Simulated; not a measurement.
**Relaxing TlSn**

Method: DFT PBE, scalar-relativistic, plane waves, PAW.

TlSn was placed on the nickel arsenide structure type (P6_3/mmc, No. 194), with Tl in place of Ni, Sn in place of As, at a guessed volume.

The final relaxation ran on this input, with the default PAW datasets:

```yaml
crystal:
  lattice:
    - [4.6623556096, 0.0, 0.0]
    - [-2.3311778048, 4.0377183994, 0.0]
    - [0.0, 0.0, 6.8060287661]
  atoms:
    - { symbol: Tl, position: [0.0, 0.0, 0.0] }
    - { symbol: Tl, position: [0.0, 0.0, 0.5] }
    - { symbol: Sn, position: [0.3333333333, 0.6666666667, 0.25] }
    - { symbol: Sn, position: [0.6666666667, 0.3333333333, 0.75] }
basis:
  ecutwfc: 420
kpoints:
  mp_grid: { grid: [12, 12, 8] }
hamiltonian:
  xc: pbe
scf:
  occupations: { method: gaussian, width: 0.1 }
output:
  forces: true
  stress: true
  eigenvalues: true
relax:
  adjacent_minimum: "off"
  f_tol: 0.01
  max_steps: 80
  cell: { stress_tol: 0.05 }
```

Launched as:

```bash
dft run input.yaml --threads 1 --pin off --max-ram 2560MiB --backend cpu --events-out ev --progress --plain --runs-dir out
```

Time: 3.3 min on 1 thread of Intel(R) Xeon(R) Platinum 8259CL CPU @ 2.50GHz (Skylake/Cascade Lake) (shared host), peak memory 0.65 GiB.

The program printed at the end:

```
SCF converged after 5 iterations
Free energy (F): -34935.902832 eV
Harris-Foulkes:  -34935.902832 eV  (|F-HF|=0.00e0)
Internal energy: -34935.891501 eV  (E = F + TS)
E sigma→0 (E₀):  -34935.897167 eV
Entropy (-TS):   -0.011331 eV (-2.833 meV/atom)
Fermi energy:    8.614313 eV
--- Per-component energies (eV) ---
  E_band       = -252.066097
  E_kinetic    = 1038.682228
  E_local      = -3984.006271  (includes V_loc(G=0)·N_el)
  E_nonlocal   = 568.301978
  E_hartree    = 1926.623538
  E_xc         = -1225.064645
  E_vxc        = -474.284982  (∫ρ·V_xc dr)
  E_paw        = -28599.673304  (= ΣΔE_a)
  E_vpaw       = -1254.006416  (= ΣTr[D̂ρ^β])
  E_aug_tail   = 0.000067  (compensation charges beyond the density's cutoff)
  E_ewald      = -4660.755092
  E_smearing   = -0.011331  (= −TS)
  E_closure    = 0.000000  (closes the sum)
  Σ components = -34935.902832   (vs F -34935.902832, Δ=0.00e0)
--- Forces (eV/Å), atoms counted from 1 ---
  atom   1  Tl     0.00000000     0.00000000     0.00000000
  atom   2  Tl     0.00000000     0.00000000     0.00000000
  atom   3  Sn     0.00000000     0.00000000     0.00000000
  atom   4  Sn     0.00000000     0.00000000     0.00000000
  max |Σ_I F_I| component: 2.54e-17 eV/Å
--- Stress (GPa, compression-positive) ---
       -0.001403       0.000000       0.000000
        0.000000      -0.001403       0.000000
        0.000000       0.000000       0.001063
  P = ⅓ Tr σ = -0.0006 GPa (-0.006 kbar)
--- Relaxed structure (6 steps of the walk, 6 accepted, 1 SCFs on fresh bases) ---
  F+E_penalty+E_count = -34935.90283237 eV   max|allowed force component| = 3.527e-17 eV/Å   (the final SCF, on the basis selected at the relaxed cell)
  cell:  # Å, volume = 128.3098 Å³
    - [4.580773, 0.0, 0.0]
    - [-2.290387, 3.967066, 0.0]
    - [0.0, 0.0, 7.060762]
  atoms:
    - { symbol: Tl, position: [0.000000, 0.000000, 0.000000] }
    - { symbol: Tl, position: [0.000000, 0.000000, 0.5] }
    - { symbol: Sn, position: [0.333333, 0.666667, 0.25] }
    - { symbol: Sn, position: [0.666667, 0.333333, 0.750000] }
```

Total energies depend on the potentials used, so only differences within one code and one set of settings carry meaning.

The result has space group P6_3/mmc (No. 194). Tl is coordinated by 6 Sn at 3.18 Å and 2 Tl at 3.53 Å; Sn has 6 Tl at 3.18 Å.

Against the elements it lies at 0.21 eV/atom. The zero of energy is the elements' standard structures at the same level; no fitted shifts are applied.

The k mesh leaves about 4 meV/atom of noise in metals. Spin–orbit coupling is left out.

A structure relaxed within its symmetry needn't be a true minimum.